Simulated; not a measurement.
Born–Oppenheimer molecular dynamics of ClH$_{4}$OSi (7 atoms, charge 0, multiplicity 2). It starts at the highest image of a converged band, a first-order saddle point between two minima.

All numbers below come from an electronic-structure code, UKS B3LYP/def2-mTZVP.

```yaml
ensemble: NVE (velocity Verlet)
time_step: 0.5 fs
steps_asked: 200
starting_velocities_drawn_for: 300 K
seed: 7735
```

Frames 2.5 fs apart, positions in Å.

Velocities at 0 fs (Å/ps):

```
Si -4.50 3.15 -1.85
H 20.33 0.48 10.05
H -3.10 10.17 -3.82
O 4.30 -5.63 2.67
H 21.55 -9.37 -12.71
H 13.60 0.80 -17.08
Cl 0.14 -0.01 0.93
```

```xyz
7
Properties=species:S:1:pos:R:3 time_fs=0 energy_less_start_eV=0.000 T=300
Si -0.011 -0.019 -0.070
H -0.026 0.018 1.861
H 1.402 0.069 -0.493
O -0.794 1.277 -0.732
H -1.757 1.321 -0.666
H -0.649 -1.316 -0.418
Cl -0.017 -0.029 3.295
7
Properties=species:S:1:pos:R:3 time_fs=2.5 energy_less_start_eV=0.038 T=242
Si -0.022 -0.012 -0.075
H 0.025 0.019 1.885
H 1.394 0.094 -0.503
O -0.782 1.263 -0.726
H -1.723 1.299 -0.697
H -0.616 -1.315 -0.460
Cl -0.016 -0.029 3.298
7
Properties=species:S:1:pos:R:3 time_fs=5 energy_less_start_eV=0.087 T=166
Si -0.031 -0.006 -0.079
H 0.071 0.020 1.903
H 1.384 0.119 -0.508
O -0.769 1.252 -0.721
H -1.748 1.284 -0.728
H -0.589 -1.317 -0.501
Cl -0.016 -0.029 3.300
7
Properties=species:S:1:pos:R:3 time_fs=7.5 energy_less_start_eV=0.141 T=82
Si -0.037 -0.003 -0.082
H 0.109 0.019 1.913
H 1.375 0.140 -0.508
O -0.763 1.247 -0.719
H -1.744 1.275 -0.760
H -0.570 -1.320 -0.538
Cl -0.015 -0.029 3.303
7
Properties=species:S:1:pos:R:3 time_fs=10 energy_less_start_eV=0.153 T=65
Si -0.040 -0.005 -0.084
H 0.136 0.016 1.918
H 1.371 0.159 -0.500
O -0.765 1.249 -0.720
H -1.704 1.272 -0.792
H -0.560 -1.321 -0.568
Cl -0.015 -0.029 3.307
7
Properties=species:S:1:pos:R:3 time_fs=12.5 energy_less_start_eV=0.106 T=136
Si -0.038 -0.011 -0.084
H 0.148 0.011 1.920
H 1.375 0.172 -0.484
O -0.769 1.258 -0.725
H -1.722 1.279 -0.830
H -0.558 -1.316 -0.589
Cl -0.014 -0.029 3.310
7
Properties=species:S:1:pos:R:3 time_fs=15 energy_less_start_eV=0.081 T=176
Si -0.034 -0.020 -0.084
H 0.146 0.003 1.924
H 1.386 0.179 -0.462
O -0.776 1.273 -0.732
H -1.757 1.291 -0.867
H -0.562 -1.309 -0.600
Cl -0.013 -0.029 3.314
7
Properties=species:S:1:pos:R:3 time_fs=17.5 energy_less_start_eV=0.046 T=228
Si -0.028 -0.030 -0.084
H 0.128 -0.008 1.932
H 1.401 0.180 -0.434
O -0.789 1.290 -0.741
H -1.736 1.300 -0.893
H -0.573 -1.305 -0.606
Cl -0.013 -0.029 3.318
7
Properties=species:S:1:pos:R:3 time_fs=20 energy_less_start_eV=0.069 T=194
Si -0.022 -0.039 -0.085
H 0.095 -0.020 1.941
H 1.414 0.173 -0.403
O -0.801 1.308 -0.749
H -1.730 1.303 -0.915
H -0.588 -1.308 -0.608
Cl -0.011 -0.029 3.322
7
Properties=species:S:1:pos:R:3 time_fs=22.5 energy_less_start_eV=0.093 T=157
Si -0.016 -0.046 -0.087
H 0.050 -0.033 1.949
H 1.423 0.160 -0.373
O -0.808 1.322 -0.756
H -1.775 1.298 -0.940
H -0.602 -1.313 -0.608
Cl -0.010 -0.029 3.327
7
Properties=species:S:1:pos:R:3 time_fs=25 energy_less_start_eV=0.112 T=127
Si -0.012 -0.050 -0.091
H -0.004 -0.047 1.952
H 1.431 0.141 -0.348
O -0.814 1.333 -0.761
H -1.777 1.283 -0.950
H -0.610 -1.318 -0.607
Cl -0.009 -0.029 3.332
7
Properties=species:S:1:pos:R:3 time_fs=27.5 energy_less_start_eV=0.126 T=106
Si -0.010 -0.051 -0.097
H -0.063 -0.060 1.951
H 1.438 0.120 -0.331
O -0.819 1.339 -0.764
H -1.742 1.258 -0.945
H -0.610 -1.318 -0.604
Cl -0.008 -0.029 3.337
```

Of the whole run (100 fs, mean temperature of the second half 176 K): The conserved energy stayed within 0.12 meV per atom of its start (net change 0.038 meV per atom), so the integration is sound. A run of 0.1 ps of so small a system gives no equilibrium averages.

Run time: 7.1 min on 2 threads of Intel(R) Xeon(R) Platinum 8259CL CPU @ 2.50GHz (Skylake/Cascade Lake), on a shared host, peak memory 0.21 GiB.
